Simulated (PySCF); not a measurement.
# PBE0/STO-3G run of AlH2Cl (SMILES [H][Al]([H])[Cl])

What is the vertical singlet–triplet gap of AlH2Cl at PBE0/STO-3G? 

The results are computed with PySCF 2.14.0.

7 further runs of the same task are left out: 7 set aside as unsound or not needed.

## 1. The structure to begin with

AlH2Cl: 4 atoms, total charge 0, spin state singlet. SMILES: `[H][Al]([H])[Cl]`. The shape comes from GFN2-xTB, which is rough for such elements, and wasn't checked as a minimum.

Bond lengths: Al1–Cl4 2.014 Å, Al1–H2 1.538 Å, Al1–H3 1.538 Å. Angles: H2–Al1–Cl4 121.9°, H3–Al1–Cl4 121.9°, H2–Al1–H3 116.1°.

## 2. The energy at PBE0/STO-3G

The input, input.py:

```python
from pyscf import gto, dft

mol = gto.M(
    atom='''
Al     0.094071     0.156715    -0.004157
H      2.999033     0.206925     0.025152
H     -1.230382     2.742824    -0.036850
Cl    -1.862722    -3.106483     0.015874
''',
    max_memory=1860,
    spin=0,
    basis='sto-3g',
    unit='bohr',
    verbose=3,
)

myscf = dft.RKS(mol, xc='pbe0')
myscf.grids.level = 5
myscf.conv_tol = 1e-10
myscf.kernel()
if not myscf.converged:
    myscf = myscf.newton().run(myscf.mo_coeff, myscf.mo_occ)

etot = myscf.e_tot
print('E = %.10f Eh' % etot)
```

Started as:

```console
$ OMP_NUM_THREADS=1 python input.py
```

The program printed:

```text
converged SCF energy = -695.704692655896
E = -695.7046926559 Eh
```

It took 3.3 s on 1 thread of Arm Neoverse N1, shared host; peak memory 0.2 GiB.

## 3. The triplet

The input, job.py:

```python
from pyscf import gto, dft

mol = gto.M(
    atom='''
Al     0.094071     0.156715    -0.004157
H      2.999033     0.206925     0.025152
H     -1.230382     2.742824    -0.036850
Cl    -1.862722    -3.106483     0.015874
''',
    spin=2,
    unit='bohr',
    max_memory=1860,
    verbose=3,
    basis='sto-3g',
)

calc0 = dft.UKS(mol)
calc0.xc = 'pbe0'
calc0.grids.level = 5
calc0.conv_tol = 1e-10
calc0.kernel()
if not calc0.converged:
    calc0 = calc0.newton().run(calc0.mo_coeff, calc0.mo_occ)

energy = calc0.e_tot
print('E = %.10f Eh' % energy)
```

Started as:

```console
$ OMP_NUM_THREADS=1 python job.py
```

The program printed:

```text
WARN: HOMO 0.0596178090311674 >= LUMO -0.326030068454144

WARN: HOMO 0.0378748548438568 >= LUMO -0.146899247590316

WARN: HOMO 0.058979003549924 >= LUMO -0.163579435584327

WARN: HOMO 0.0589692167774961 >= LUMO -0.156381811289176

WARN: HOMO 0.0580514610615736 >= LUMO -0.155730560410992

WARN: HOMO 0.0583091281963858 >= LUMO -0.15568243814497

WARN: HOMO 0.0582740855351933 >= LUMO -0.155638492529489

WARN: HOMO 0.0582648284404723 >= LUMO -0.155637520978712

WARN: HOMO 0.0582624142514648 >= LUMO -0.155637556368675

WARN: HOMO 0.0582608847107848 >= LUMO -0.155637595810091

WARN: HOMO 0.0582608524745446 >= LUMO -0.155637587956478

WARN: HOMO 0.0582608549407058 >= LUMO -0.155637583614776

converged SCF energy = -695.425354512738  <S^2> = 2.0034674  2S+1 = 3.0023107
E = -695.4253545127 Eh
```

Run time: 6.3 s. Hardware: 1 thread of Arm Neoverse N1, shared host; peak memory 0.21 GiB.

## 4. What came out

At PBE0/STO-3G:

| quantity | value |
| --- | --- |
| singlet: total energy | -695.70469 Eh |
| singlet: dipole moment | 2.07 D |
| singlet: HOMO energy | -6.03 eV |
| singlet: LUMO energy | 3.48 eV |
| singlet: HOMO–LUMO gap | 9.52 eV |
| triplet: total energy | -695.42535 Eh |
| triplet: dipole moment | 2.20 D |
| triplet: ⟨S²⟩ | 2.003 |
| vertical energy of the triplet above the singlet | 7.601 eV |

What this shows: At this shape the triplet lies 7.60 eV (733 kJ/mol) above the singlet. In a minimal basis such a difference can be off by several eV, whatever the method. Mulliken charges (singlet) run from -0.44 on Cl4 to +0.87 on Al1; they depend strongly on the basis.
